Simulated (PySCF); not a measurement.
Isomers of C3H3F3. Computed with PBE0-D3(BJ)/def2-SVP geometry optimisation, gas phase (PySCF 2.14.0). One conformer each; no zero-point energy, no entropy. No frequencies were run at this level. Point groups hold within 0.08 Å.

Question: Rank from lowest to highest electronic energy at this level (kJ/mol).
A. `[F:1]/[CH:2]=[C:3](/[F:4])[CH2:5][F:6]` with C2–C3–C5–F6 115°
B. `[CH2:1]=[C:2]([F:3])[CH:4]([F:5])[F:6]` with C1–C2–C4–F5 54°
C. `[F:1]/[CH:2]=[CH:3]/[CH:4]([F:5])[F:6]` with C2–C3–C4–F5 -122°
D. `CC(F)=C(F)F`

Answer: C (0.0), B (9.4), D (12.2), A (49.6).

As drawn, the lowest has two fluorines on one carbon, which the highest lacks. Neighbours about 10 kJ/mol apart or less (F/C=C/C(F)F and C=C(F)C(F)F; C=C(F)C(F)F and CC(F)=C(F)F) can change places with a better method, another conformer or zero-point energy.

| SMILES | E (Eh) | E rel (kJ/mol) | dipole (D) | point group | A, B, C (MHz) |
| --- | --- | --- | --- | --- | --- |
| F/C=C/C(F)F | -414.88506 | 0.0 | 1.35 | C1 | 8542, 1881, 1630 |
| C=C(F)C(F)F | -414.88149 | 9.4 | 0.73 | near Cs | 5345, 2616, 2496 |
| CC(F)=C(F)F | -414.88043 | 12.2 | 1.78 | Cs | 5183, 3213, 2008 |
| F/C=C(/F)CF | -414.86618 | 49.6 | 1.70 | C1 | 4917, 2676, 1861 |

Question: How do the relative energies change in single points at PBE0/pcSseg-1 (no added dispersion term) on the same geometries?

Answer: 
```json
{"SMILES": "F/C=C/C(F)F", "PBE0-D3(BJ)/def2-SVP (kJ/mol)": "0.0", "PBE0/pcSseg-1 (kJ/mol)": "0.0", "shift": "0.0"}
{"SMILES": "C=C(F)C(F)F", "PBE0-D3(BJ)/def2-SVP (kJ/mol)": "9.4", "PBE0/pcSseg-1 (kJ/mol)": "9.2", "shift": "-0.2"}
{"SMILES": "CC(F)=C(F)F", "PBE0-D3(BJ)/def2-SVP (kJ/mol)": "12.2", "PBE0/pcSseg-1 (kJ/mol)": "19.3", "shift": "+7.1"}
{"SMILES": "F/C=C(/F)CF", "PBE0-D3(BJ)/def2-SVP (kJ/mol)": "49.6", "PBE0/pcSseg-1 (kJ/mol)": "50.0", "shift": "+0.4"}
```

Each column counts from its own lowest isomer. The order is unchanged; the largest shift is 7.1 kJ/mol.

Question: As an exercise, what shares would exp(−E/RT) give at 1000 K from these electronic energies alone (no entropy, no degeneracies)?

Answer: RT = 8.314 kJ/mol: F/C=C/C(F)F 64.2 %, C=C(F)C(F)F 20.8 %, CC(F)=C(F)F 14.9 %, F/C=C(/F)CF 0.2 %.

Wall time of the runs with 9 atoms in the input: PBE0/pcSseg-1 NMR shielding (4 runs), 7.7 to 13 s each; PBE0-D3(BJ)/def2-SVP geometry optimisation (4 runs), 22 to 56 s each. They ran on one thread of Arm Neoverse N1 or Arm Neoverse V1 (where recorded). This isn't a like-for-like benchmark. Some hosts were shared, so the times are rough.
